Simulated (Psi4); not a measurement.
# BHLYP/cc-pVDZ run of C2H6S2 (1,2-ethanedithiol)

Aim: the energy change on altering one bond length of C2H6S2 (1,2-ethanedithiol) at BHLYP/cc-pVDZ, from 2 runs. Input form: a Python script.

The results are computed with Psi4 1.11.

### Step 1. The system as given

The species is C2H6S2 (10 atoms), meant as a singlet with charge 0. SMILES: `SCCS`. Geometry: relaxed at PBE0-D4/def2-TZVP. This is one conformer, not always the lowest.

Bond lengths: S1–C2 1.813 Å, C2–C3 1.514 Å, C3–S4 1.813 Å, S1–H5 1.343 Å, C2–H6 1.093 Å, C2–H7 1.090 Å, C3–H8 1.090 Å, C3–H9 1.093 Å, S4–H10 1.343 Å. Some angles: S1–C2–C3 113.1°, C2–C3–S4 113.1°, S1–C2–H6 104.6°, S1–C2–H7 110.2°, C3–C2–H6 110.4°, C3–C2–H7 111.0°, C2–S1–H5 96.8°, C2–C3–H8 111.0°, C2–C3–H9 110.4°, S4–C3–H8 110.2°.

### Step 2. A single-point energy at BHLYP/cc-pVDZ

c2h6s2.xyz reads:

```xyz
10
C2H6S2
S      1.845640    -1.009210     0.713940
C      0.362480    -0.615570    -0.250950
C     -0.362480     0.615570     0.250950
S     -1.845640     1.009210    -0.713940
H      2.563000     0.065170     0.347500
H     -0.272900    -1.498880    -0.152200
H      0.615020    -0.517720    -1.307180
H     -0.615020     0.517720     1.307180
H      0.272900     1.498880     0.152200
H     -2.563000    -0.065170    -0.347500
```

job.py reads:

```python
import psi4

psi4.set_memory('2200 MB')
psi4.set_num_threads(1)
psi4.core.set_output_file('psi4.out', False)

with open('c2h6s2.xyz') as f:
    atoms = ''.join(f.readlines()[2:])
geom = psi4.geometry('0 1\n' + atoms + 'symmetry c1\nno_reorient\nno_com')

options = {'basis': 'cc-pVDZ', 'puream': True, 'e_convergence': 1e-09, 'd_convergence': 1e-08, 'scf_type': 'pk', 'dft_radial_points': 99, 'dft_spherical_points': 590}
psi4.set_options(options)

energy_value, wavefunction = psi4.energy("bhhlyp", return_wfn=True)
psi4.oeprop(wavefunction, "QUADRUPOLE", "MULLIKEN_CHARGES", "MAYER_INDICES")
print('E =', round(energy_value, 9))
```

The run is started by

```bash
$ python job.py
```

psi4.out:

```text
[...]
  Running in c1 symmetry.
[...]
  Nuclear repulsion =  202.750623496784669
[...]
  Multiplicity = 1
[...]
  Nalpha       = 25
  Nbeta        = 25
[...]
    Number of basis functions: 94
[...]
   @RKS iter   1:  -876.01740173064252   -1.73852e-01   5.00035e-03 DIIS/ADIIS
[...]
   @RKS iter  10:  -876.14825404390240   -6.48015e-12   3.81217e-09 DIIS
[...]
    Orbital Energies [Eh]
    ---------------------
    Doubly Occupied:
       1A    -90.059713     2A    -90.059712     3A    -10.634165
       4A    -10.633804     5A     -8.332426     6A     -8.332413
       7A     -6.190105     8A     -6.190104     9A     -6.187218
      10A     -6.187218    11A     -6.182087    12A     -6.182087
      13A     -0.941986    14A     -0.862094    15A     -0.761642
      16A     -0.698121    17A     -0.564610    18A     -0.504021
      19A     -0.487565    20A     -0.469881    21A     -0.424816
      22A     -0.410886    23A     -0.373031    24A     -0.299169
      25A     -0.290340
[...]
  @RKS Final Energy:  -876.14825404390240
   => Energetics <=
    Nuclear Repulsion Energy =            202.7506234967846694
    One-Electron Energy =               -1609.5538152344720402
    Two-Electron Energy =                 563.8190012920269965
    DFT Exchange-Correlation Energy =     -33.1640635982419170
    Empirical Dispersion Energy =           0.0000000000000000
    VV10 Nonlocal Energy =                  0.0000000000000000
    Total Energy =                       -876.1482540439023978
[...]
 Multipole Moments:
 ------------------------------------------------------------------------------------
     Multipole            Electronic (a.u.)      Nuclear  (a.u.)        Total (a.u.)
 ------------------------------------------------------------------------------------
 L = 1.  Multiply by 2.5417464519 to convert [e a0] to [Debye]
 Dipole X            :          0.0000000            0.0000000            0.0000000
 Dipole Y            :         -0.0000000           -0.0000000           -0.0000000
 Dipole Z            :          0.0000000            0.0000000            0.0000000
 Magnitude           :                                                    0.0000000
 L = 2.  Multiply by 1.3450342976 to convert [e a0^2] to [Debye ang]
 Quadrupole XX       :       -475.0086303          445.0420664          -29.9665638
 Quadrupole XY       :        225.5987128         -220.5728006            5.0259122
[...]
  Mulliken Charges: (a.u.)
   Center  Symbol    Alpha    Beta     Spin     Total
       1     S     8.04626  8.04626  0.00000 -0.09253
       2     C     3.05487  3.05487  0.00000 -0.10975
       3     C     3.05487  3.05487  0.00000 -0.10975
       4     S     8.04626  8.04626  0.00000 -0.09253
       5     H     0.46476  0.46476  0.00000  0.07048
       6     H     0.46817  0.46817  0.00000  0.06367
       7     H     0.46594  0.46594  0.00000  0.06813
       8     H     0.46594  0.46594  0.00000  0.06813
       9     H     0.46817  0.46817  0.00000  0.06367
      10     H     0.46476  0.46476  0.00000  0.07048
[...]
```

On the terminal:

```text
E = -876.148254044
```

It took 41 s on 1 thread of AMD EPYC 7R43 (Zen 3), shared host; peak memory 1.1 GiB.

### Step 3. The distorted shape: energy and gradient at BHLYP/cc-pVDZ

c2h6s2.xyz reads:

```xyz
10
C2H6S2
S      1.630417    -1.331547     0.823880
C      0.147257    -0.937907    -0.141010
C     -0.577703     0.293233     0.360890
S     -2.060863     0.686873    -0.604000
H      2.563000     0.065170     0.347500
H     -0.488123    -1.821217    -0.042260
H      0.399797    -0.840057    -1.197240
H     -0.830243     0.195383     1.417120
H      0.057677     1.176543     0.262140
H     -2.778223    -0.387507    -0.237560
```

job.py reads:

```python
import psi4

psi4.set_memory('2200 MB')
psi4.set_num_threads(1)
psi4.core.set_output_file('c2h6s2.out', False)

with open('c2h6s2.xyz') as f:
    atoms = ''.join(f.readlines()[2:])
molecule = psi4.geometry('0 1\n' + atoms + 'symmetry c1')

psi4.set_options({
    'basis': 'cc-pVDZ',
    'puream': True,
    'e_convergence': 1e-09,
    'd_convergence': 1e-08,
    'scf_type': 'pk',
    'dft_radial_points': 99,
    'dft_spherical_points': 590,
})

energy_value, wavefunction = psi4.gradient("bhhlyp", molecule=molecule, return_wfn=True)
psi4.oeprop(wavefunction, "MULLIKEN_CHARGES", "QUADRUPOLE", "DIPOLE", title="BHHLYP")
print('gradient / Eh bohr^-1')
print(energy_value.np.round(6))
print(f'energy = {wavefunction.energy():.10f} Eh')
```

The run is started by

```bash
$ python job.py
```

c2h6s2.out (excerpt; [...] marks lines left out):

```text
[...]
  Running in c1 symmetry.
[...]
  Nuclear repulsion =  201.002992186767017
[...]
  Multiplicity = 1
[...]
  Nalpha       = 25
  Nbeta        = 25
[...]
    Number of basis functions: 94
[...]
   @RKS iter   1:  -875.95300371727001   -2.85859e-01   5.22127e-03 ADIIS/DIIS
[...]
   @RKS iter  11:  -876.10511971399433   -1.29603e-11   8.98796e-09 DIIS
[...]
  @RKS Final Energy:  -876.10511971399433
   => Energetics <=
    Nuclear Repulsion Energy =            201.0029921867670168
    One-Electron Energy =               -1605.9700415683842039
    Two-Electron Energy =                 561.9760427181306568
    DFT Exchange-Correlation Energy =     -33.1141130505077399
    Empirical Dispersion Energy =           0.0000000000000000
    VV10 Nonlocal Energy =                  0.0000000000000000
    Total Energy =                       -876.1051197139943270
[...]
  -Total Gradient:
     Atom            X                  Y                   Z
    ------   -----------------  -----------------  -----------------
       1       -0.047236584744    -0.063798836513     0.020887141340
       2        0.000370785857    -0.003311539058     0.001675254507
       3       -0.002354932975     0.000052787724    -0.001473658598
       4        0.003881711166    -0.002489511756     0.002939131846
       5        0.044042589104     0.066002922845    -0.022755343190
       6        0.000229296882     0.001876848292    -0.000813961064
       7        0.000192317724     0.000291642653     0.000393138885
       8        0.000022406367     0.000094058041    -0.000603142991
       9       -0.000721008548     0.000015386130    -0.000051509152
      10        0.001573853774     0.001266356328    -0.000196465131
[...]
 Multipole Moments:
[...]
  Mulliken Charges: (a.u.)
   Center  Symbol    Alpha    Beta     Spin     Total
       1     S     8.05274  8.05274  0.00000 -0.10548
       2     C     3.05043  3.05043  0.00000 -0.10087
       3     C     3.05241  3.05241  0.00000 -0.10482
       4     S     8.04622  8.04622  0.00000 -0.09244
       5     H     0.46810  0.46810  0.00000  0.06381
       6     H     0.46763  0.46763  0.00000  0.06474
       7     H     0.46365  0.46365  0.00000  0.07270
       8     H     0.46620  0.46620  0.00000  0.06759
       9     H     0.46753  0.46753  0.00000  0.06493
      10     H     0.46508  0.46508  0.00000  0.06984
[...]
```

The script printed:

```text
gradient / Eh bohr^-1
[[-4.7237e-02 -6.3799e-02  2.0887e-02]
 [ 3.7100e-04 -3.3120e-03  1.6750e-03]
 [-2.3550e-03  5.3000e-05 -1.4740e-03]
 [ 3.8820e-03 -2.4900e-03  2.9390e-03]
 [ 4.4043e-02  6.6003e-02 -2.2755e-02]
 [ 2.2900e-04  1.8770e-03 -8.1400e-04]
 [ 1.9200e-04  2.9200e-04  3.9300e-04]
 [ 2.2000e-05  9.4000e-05 -6.0300e-04]
 [-7.2100e-04  1.5000e-05 -5.2000e-05]
 [ 1.5740e-03  1.2660e-03 -1.9600e-04]]
energy = -876.1051197140 Eh
```

Wall time 73 s (1 thread of AMD EPYC 7R43 (Zen 3), shared host); peak memory 1.1 GiB.

### Step 4. Summary of results

At BHLYP/cc-pVDZ:

```
                                                         quantity          value
                                        first shape: total energy  -876.14825 Eh
                                       first shape: dipole moment         0.00 D
                                         first shape: HOMO energy       -7.90 eV
                                         first shape: LUMO energy        1.53 eV
                                       first shape: HOMO–LUMO gap        9.43 eV
                                    distorted shape: total energy  -876.10512 Eh
                                   distorted shape: dipole moment         0.26 D
                                     distorted shape: HOMO energy       -7.92 eV
                                     distorted shape: LUMO energy       -0.40 eV
                                   distorted shape: HOMO–LUMO gap        7.51 eV
                        distorted shape: largest force on an atom     4.245 eV/Å
energy change with the S1–H5 bond stretched from 1.343 to 1.746 Å       1.174 eV
```

**Reading.** With the S1–H5 bond stretched from 1.343 to 1.746 Å the energy rises by 1.17 eV (27 kcal/mol). The first shape isn't relaxed at this level, so the change isn't measured from a minimum. Mulliken charges (distorted shape) run from -0.11 on S1 to +0.07 on H7.
